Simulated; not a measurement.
**C₂H₅Li: an energy map over bond length Li1–C2 and angle H4–C2–Li1**

A grid of calculations on C2H5Li, SMILES [Li][CH2]C, to see where the energy is lowest and how it rises around there.

Program: an electronic-structure code. Level of theory: RKS wB97X-V/def2-TZVP. These are calculated values, not measurements.

## 1. The system as given

8 atoms, charge 0, spin multiplicity 1.

Atoms are counted from 1 here; the program's logs count them from 0.

Bond lengths: Li1–C2 2.007 Å, C2–C3 1.540 Å, C2–H4 1.119 Å, C2–H5 1.119 Å, C3–H6 1.114 Å, C3–H7 1.120 Å, C3–H8 1.114 Å. Angles: Li1–C2–C3 118.2°, Li1–C2–H4 108.6°, Li1–C2–H5 108.6°, C3–C2–H4 108.5°, C3–C2–H5 108.5°, H4–C2–H5 103.3°, C2–C3–H6 112.3°, C2–C3–H7 114.5°, C2–C3–H8 112.3°, H6–C3–H7 105.6°, H6–C3–H8 105.7°, H7–C3–H8 105.6°.

Coordinates:

```
Li   -1.6656    1.6249   -0.5044
C    -0.1772    0.2866   -0.6482
C     0.3065   -0.4037    0.6408
H    -0.4758   -0.5018   -1.3835
H     0.6996    0.7785   -1.1388
H     0.6827    0.3246    1.3949
H     1.1374   -1.1391    0.4908
H    -0.5075   -0.9700    1.1484
```

This geometry comes from a loose relaxation at PBE in a small basis, which is not shown.

## 2. The minimum at this level

input.yaml reads:

```yaml
crystal:
  periodic: [false, false, false]
  atoms:
    - { symbol: Li, position_ang: [-1.665585, 1.624855, -0.504401] }
    - { symbol: C, position_ang: [-0.177243, 0.2866, -0.648188] }
    - { symbol: C, position_ang: [0.30646, -0.403745, 0.6408] }
    - { symbol: H, position_ang: [-0.475756, -0.501834, -1.383518] }
    - { symbol: H, position_ang: [0.699551, 0.778539, -1.138766] }
    - { symbol: H, position_ang: [0.682661, 0.324647, 1.394863] }
    - { symbol: H, position_ang: [1.137385, -1.139106, 0.490827] }
    - { symbol: H, position_ang: [-0.507484, -0.969958, 1.148373] }
basis:
  gaussian: { orbitals: def2-TZVP }
hamiltonian:
  xc: { name: wB97X-V }
output:
  forces: true
relax:
  f_tol: 0.003
  max_steps: 120
```

Run with:

```console
$ dft run input.yaml --threads 1 --pin off --max-ram 2560MiB --backend cpu --events-out ev --progress --plain --runs-dir out
```

The program printed, cut to the lines that bear on the results:

```text
Warning: RAYON_NUM_THREADS=1 ignored (pool sized by the plan → 1); use --threads N
[...]
Functional definition: wB97X-V
[...]
      + integral(e_c_pw_opposite_spin*poly(b97_u_opposite, cos0, cos1)) + vv10(b, c)
709 factors; their error is unknown
266 factors; integrals over basis functions are off by at most 7.1e-6 eV
[...]
mean field -2359.14205928 eV, -86.6968715945 hartree, gradient 5.9e-5 eV, S^2 0.000000; 0 other end points of the search recorded, 0 dependent functions left out
[...]
reference -2359.14205624 eV, -86.6968714830 hartree; 10, 10 occupied and 96, 96 virtual orbitals, 709 factors
relax step   1: F+E_penalty+E_count = -2359.14205928 eV  Δ(F+E_penalty+E_count) = +0.000e0 eV  max|allowed force component| = 4.840e-1 eV/Å  Δτ_max = 0.0000 Å  (28 SCF iters, accepted)
[...]
relax step   4: F+E_penalty+E_count = -2359.16531973 eV  Δ(F+E_penalty+E_count) = -5.161e-5 eV  max|allowed force component| = 1.745e-2 eV/Å  Δτ_max = 0.0013 Å  (36 SCF iters, accepted)
[...]
relax step   5: F+E_penalty+E_count = -2359.16532935 eV  Δ(F+E_penalty+E_count) = -9.616e-6 eV  max|allowed force component| = 2.876e-3 eV/Å  Δτ_max = 0.0009 Å  (35 SCF iters, accepted)
709 factors; their error is unknown
266 factors; integrals over basis functions are off by at most 6.9e-6 eV
[...]
mean field -2359.16532935 eV, -86.6977267538 hartree, gradient 1.0e-5 eV, S^2 0.000000; 1 other end points of the search recorded, 0 dependent functions left out
[...]
reference -2359.16532633 eV, -86.6977266428 hartree; 10, 10 occupied and 96, 96 virtual orbitals, 709 factors
Total energy: -2359.16532633 eV, -86.6977266428 hartree
Atom 0 at    -1.649313     1.609221    -0.496775 Å, force     0.000192    -0.000239     0.000521 eV/Å
Atom 1 at    -0.175665     0.285251    -0.649359 Å, force    -0.000386    -0.000060     0.001788 eV/Å
Atom 2 at     0.306375    -0.403906     0.642246 Å, force    -0.000013     0.000578    -0.002876 eV/Å
Atom 3 at    -0.469836    -0.497443    -1.368219 Å, force     0.000688    -0.000258     0.000683 eV/Å
Atom 4 at     0.692894     0.768790    -1.126533 Å, force     0.000211    -0.000796     0.000545 eV/Å
Atom 5 at     0.674052     0.321721     1.379592 Å, force    -0.000288     0.000129    -0.000514 eV/Å
Atom 6 at     1.123851    -1.124511     0.483772 Å, force    -0.000343     0.000283     0.000373 eV/Å
Atom 7 at    -0.502370    -0.959125     1.135265 Å, force    -0.000061     0.000363    -0.000520 eV/Å
Dipole moment:    -0.903254     0.828517     0.004322 e Å
```

Run time: 49 s. Hardware: 1 thread of Arm Neoverse V2, shared host; peak memory 0.22 GiB.

Relaxation path:

```
step  energy from step 1 (eV)  largest force component (eV/Å)
   1                   0.0000                          0.4840
   2                  -0.0211                          0.2273
   3                  -0.0232                          0.0381
   4                  -0.0233                          0.0174
   5                  -0.0233                          0.0029
```

Distances of close pairs at the start and the end, largest changes first:

```
  bond  before (Å)  after (Å)  change (Å)
Li1–C2       2.007      1.987      -0.020
 C3–H7       1.120      1.101      -0.018
 C2–H4       1.119      1.103      -0.016
 C2–H5       1.119      1.103      -0.016
 C3–H8       1.114      1.098      -0.016
 C3–H6       1.114      1.098      -0.016
 C2–C3       1.540      1.541      +0.001
```

## 3. Plan of the scan

- bond length Li1–C2: 7 values from 1.709 to 2.782 Å
- angle H4–C2–Li1: 7 values from 74.0 to 144.0 °

Nothing else is relaxed (all other coordinates rigid). Energies count from the relaxed molecule at the same level.

Of the runs on the grid, 3 are shown in the steps below; the others differ only in the two coordinates.

## 4. The run at bond length Li1–C2 = 1.709 Å, angle H4–C2–Li1 = 74.0°

input.yaml reads:

```yaml
crystal:
  periodic: [false, false, false]
  atoms:
    - { symbol: Li, position_ang: [-1.649313, 1.609221, -0.496775] }
    - { symbol: C, position_ang: [-0.381786, 0.470436, -0.628017] }
    - { symbol: C, position_ang: [0.100254, -0.218722, 0.663588] }
    - { symbol: H, position_ang: [-1.176571, 0.120227, -1.307411] }
    - { symbol: H, position_ang: [0.486774, 0.953975, -1.105191] }
    - { symbol: H, position_ang: [0.467932, 0.506906, 1.400934] }
    - { symbol: H, position_ang: [0.91773, -0.939326, 0.505114] }
    - { symbol: H, position_ang: [-0.70849, -0.77394, 1.156607] }
basis:
  gaussian: { orbitals: def2-TZVP }
hamiltonian:
  xc: { name: wB97X-V }
output:
  forces: true
```

Run with:

```console
$ dft run input.yaml --threads 1 --pin off --max-ram 2560MiB --backend cpu --events-out ev --progress --plain --runs-dir out
```

The program printed, cut to the lines that bear on the results:

```text
Warning: RAYON_NUM_THREADS=1 ignored (pool sized by the plan → 1); use --threads N
[...]
Functional definition: wB97X-V
[...]
      + integral(e_c_pw_opposite_spin*poly(b97_u_opposite, cos0, cos1)) + vv10(b, c)
709 factors; their error is unknown
241 factors; integrals over basis functions are off by at most 2.2e-5 eV
[...]
mean field -2358.21334985 eV, -86.6627421524 hartree, gradient 4.7e-5 eV, S^2 0.000000; 0 other end points of the search recorded, 0 dependent functions left out
[...]
reference -2358.21334674 eV, -86.6627420383 hartree; 10, 10 occupied and 96, 96 virtual orbitals, 709 factors
Total energy: -2358.21334674 eV, -86.6627420383 hartree
Atom 0 at    -1.649313     1.609221    -0.496775 Å, force    -2.265927     2.329560     0.346177 eV/Å
Atom 1 at    -0.381786     0.470436    -0.628017 Å, force     2.425495     0.211370     1.022943 eV/Å
Atom 2 at     0.100254    -0.218722     0.663588 Å, force    -0.423833    -0.655371    -0.654031 eV/Å
Atom 3 at    -1.176571     0.120227    -1.307411 Å, force     0.754418    -1.285826    -0.139399 eV/Å
Atom 4 at     0.486774     0.953975    -1.105191 Å, force    -0.459423    -0.480520    -0.589084 eV/Å
Atom 5 at     0.467932     0.506906     1.400934 Å, force    -0.029699     0.024850    -0.120987 eV/Å
Atom 6 at     0.917730    -0.939326     0.505114 Å, force    -0.022848    -0.107468     0.071504 eV/Å
Atom 7 at    -0.708490    -0.773940     1.156607 Å, force     0.021815    -0.036596     0.062876 eV/Å
Dipole moment:    -0.922862     0.713252    -0.050889 e Å
```

It took 9.3 s on 1 thread of Arm Neoverse V2, shared host; peak memory 0.2 GiB.

That is 92 kJ/mol from the zero.

## 5. The run at bond length Li1–C2 = 2.066 Å, angle H4–C2–Li1 = 109.0°

input.yaml reads:

```yaml
crystal:
  periodic: [false, false, false]
  atoms:
    - { symbol: Li, position_ang: [-1.649313, 1.609221, -0.496775] }
    - { symbol: C, position_ang: [-0.117007, 0.232551, -0.655433] }
    - { symbol: C, position_ang: [0.365033, -0.456607, 0.636173] }
    - { symbol: H, position_ang: [-0.410781, -0.550352, -1.374227] }
    - { symbol: H, position_ang: [0.751553, 0.71609, -1.132606] }
    - { symbol: H, position_ang: [0.732711, 0.26902, 1.373518] }
    - { symbol: H, position_ang: [1.182509, -1.177212, 0.477699] }
    - { symbol: H, position_ang: [-0.443711, -1.011825, 1.129191] }
basis:
  gaussian: { orbitals: def2-TZVP }
hamiltonian:
  xc: { name: wB97X-V }
output:
  forces: true
```

Run with:

```console
$ dft run input.yaml --threads 1 --pin off --max-ram 2560MiB --backend cpu --events-out ev --progress --plain --runs-dir out
```

The program printed, cut to the lines that bear on the results:

```text
Warning: RAYON_NUM_THREADS=1 ignored (pool sized by the plan → 1); use --threads N
[...]
Functional definition: wB97X-V
[...]
      + integral(e_c_pw_opposite_spin*poly(b97_u_opposite, cos0, cos1)) + vv10(b, c)
709 factors; their error is unknown
241 factors; integrals over basis functions are off by at most 3.5e-5 eV
[...]
mean field -2359.14563158 eV, -86.6970028741 hartree, gradient 7.2e-5 eV, S^2 0.000000; 0 other end points of the search recorded, 0 dependent functions left out
[...]
reference -2359.14562858 eV, -86.6970027640 hartree; 10, 10 occupied and 96, 96 virtual orbitals, 709 factors
Total energy: -2359.14562858 eV, -86.6970027640 hartree
Atom 0 at    -1.649313     1.609221    -0.496775 Å, force     0.351652    -0.316916    -0.032244 eV/Å
Atom 1 at    -0.117007     0.232551    -0.655433 Å, force    -0.253630     0.228862     0.015153 eV/Å
Atom 2 at     0.365033    -0.456607     0.636173 Å, force    -0.039287     0.034351     0.014414 eV/Å
Atom 3 at    -0.410781    -0.550352    -1.374227 Å, force    -0.028062     0.026833     0.013791 eV/Å
Atom 4 at     0.751553     0.716090    -1.132606 Å, force    -0.030778     0.022144     0.013817 eV/Å
Atom 5 at     0.732711     0.269020     1.373518 Å, force    -0.001781    -0.001461    -0.004178 eV/Å
Atom 6 at     1.182509    -1.177212     0.477699 Å, force    -0.000105     0.003454    -0.017100 eV/Å
Atom 7 at    -0.443711    -1.011825     1.129191 Å, force     0.001993     0.002732    -0.003653 eV/Å
Dipole moment:    -0.925587     0.848368     0.008411 e Å
```

Wall time 9 s (1 thread of Arm Neoverse V2, shared host); peak memory 0.2 GiB.

That is 1.9 kJ/mol from the zero.

## 6. Grid point bond length Li1–C2 = 1.709 Å, angle H4–C2–Li1 = 85.6°

input.yaml reads:

```yaml
crystal:
  periodic: [false, false, false]
  atoms:
    - { symbol: Li, position_ang: [-1.649313, 1.609221, -0.496775] }
    - { symbol: C, position_ang: [-0.381786, 0.470436, -0.628017] }
    - { symbol: C, position_ang: [0.100254, -0.218722, 0.663588] }
    - { symbol: H, position_ang: [-1.035088, -0.046512, -1.35042] }
    - { symbol: H, position_ang: [0.486774, 0.953975, -1.105191] }
    - { symbol: H, position_ang: [0.467932, 0.506906, 1.400934] }
    - { symbol: H, position_ang: [0.91773, -0.939326, 0.505114] }
    - { symbol: H, position_ang: [-0.70849, -0.77394, 1.156607] }
basis:
  gaussian: { orbitals: def2-TZVP }
hamiltonian:
  xc: { name: wB97X-V }
output:
  forces: true
```

Run with:

```console
$ dft run input.yaml --threads 1 --pin off --max-ram 2560MiB --backend cpu --events-out ev --progress --plain --runs-dir out
```

The program printed, cut to the lines that bear on the results:

```text
Warning: RAYON_NUM_THREADS=1 ignored (pool sized by the plan → 1); use --threads N
[...]
Functional definition: wB97X-V
[...]
      + integral(e_c_pw_opposite_spin*poly(b97_u_opposite, cos0, cos1)) + vv10(b, c)
709 factors; their error is unknown
241 factors; integrals over basis functions are off by at most 2.3e-5 eV
[...]
mean field -2358.49624627 eV, -86.6731384042 hartree, gradient 7.5e-5 eV, S^2 0.000000; 0 other end points of the search recorded, 0 dependent functions left out
[...]
reference -2358.49624320 eV, -86.6731382915 hartree; 10, 10 occupied and 96, 96 virtual orbitals, 709 factors
Total energy: -2358.49624320 eV, -86.6731382915 hartree
Atom 0 at    -1.649313     1.609221    -0.496775 Å, force    -2.374544     2.264491     0.266844 eV/Å
Atom 1 at    -0.381786     0.470436    -0.628017 Å, force     2.166469    -0.323069     0.701051 eV/Å
Atom 2 at     0.100254    -0.218722     0.663588 Å, force    -0.208532    -0.578583    -0.573732 eV/Å
Atom 3 at    -1.035088    -0.046512    -1.350420 Å, force     0.689218    -0.848080     0.013092 eV/Å
Atom 4 at     0.486774     0.953975    -1.105191 Å, force    -0.256601    -0.429989    -0.437840 eV/Å
Atom 5 at     0.467932     0.506906     1.400934 Å, force    -0.027106     0.031026    -0.111330 eV/Å
Atom 6 at     0.917730    -0.939326     0.505114 Å, force     0.000128    -0.092938     0.094013 eV/Å
Atom 7 at    -0.708490    -0.773940     1.156607 Å, force     0.010968    -0.022858     0.047901 eV/Å
Dipole moment:    -0.896462     0.719973    -0.049020 e Å
```

Run time: 9.8 s. Hardware: 1 thread of Arm Neoverse V2, shared host; peak memory 0.21 GiB.

Energy on the map's scale: 65 kJ/mol.

## 7. All points together

49 points were computed. Energies in kJ/mol, from the relaxed molecule at the same level:

```csv
"angle H4–C2–Li1 (°) ↓, bond length Li1–C2 (Å) →",1.709,1.888,2.066,2.245,2.424,2.603,2.782
144.0,102,77,81,101,128,158,188
132.3,62,34,36,54,80,109,138
120.6,42,10,10,27,51,79,108
109.0,37,4,2,17,39,66,93
97.3,46,11,8,21,42,67,93
85.6,65,30,26,38,57,80,104
74.0,92,58,53,64,81,102,124
```

On the same grid, dipole moment (D):

| angle H4–C2–Li1 (°) ↓, bond length Li1–C2 (Å) → | 1.709 | 1.888 | 2.066 | 2.245 | 2.424 | 2.603 | 2.782 |
| --- | --- | --- | --- | --- | --- | --- | --- |
| 144.0 | 5.19 | 5.71 | 6.21 | 6.70 | 7.19 | 7.66 | 8.13 |
| 132.3 | 5.24 | 5.71 | 6.15 | 6.58 | 7.01 | 7.43 | 7.84 |
| 120.6 | 5.29 | 5.70 | 6.08 | 6.46 | 6.82 | 7.18 | 7.53 |
| 109.0 | 5.35 | 5.70 | 6.03 | 6.34 | 6.64 | 6.93 | 7.22 |
| 97.3 | 5.43 | 5.74 | 6.01 | 6.26 | 6.49 | 6.71 | 6.92 |
| 85.6 | 5.53 | 5.81 | 6.04 | 6.23 | 6.39 | 6.53 | 6.67 |
| 74.0 | 5.61 | 5.90 | 6.11 | 6.25 | 6.35 | 6.42 | 6.48 |

## 8. Results

```
               quantity                                                                                                                                                       value
           lowest point                                                                                          bond length Li1–C2 = 2.066 Å, angle H4–C2–Li1 = 109.0°, 1.9 kJ/mol
 highest computed point                                                                         bond length Li1–C2 = 2.782 Å, angle H4–C2–Li1 = 144.0°, 186 kJ/mol above the lowest
      dipole moment (D)  5.19 at bond length Li1–C2 = 1.709 Å, angle H4–C2–Li1 = 144.0° to 8.13 at bond length Li1–C2 = 2.782 Å, angle H4–C2–Li1 = 144.0°; 6.03 at the lowest point
time for the whole task                                                                                                                            8.3 min on 1 thread, shared host
```

The lowest computed point is at bond length Li1–C2 = 2.066 Å, angle H4–C2–Li1 = 109.0°, 1.9 kJ/mol from the relaxed molecule at the same level. The grid is coarse, so the lowest point of the scanned range may lie between grid points; coordinates that were held can hide deeper minima. The grid shows no other well, apart from its symmetry copies. The highest computed point, bond length Li1–C2 = 2.782 Å, angle H4–C2–Li1 = 144.0°, lies 186 kJ/mol above the lowest. Round the minimum the two coordinates are nearly uncoupled.
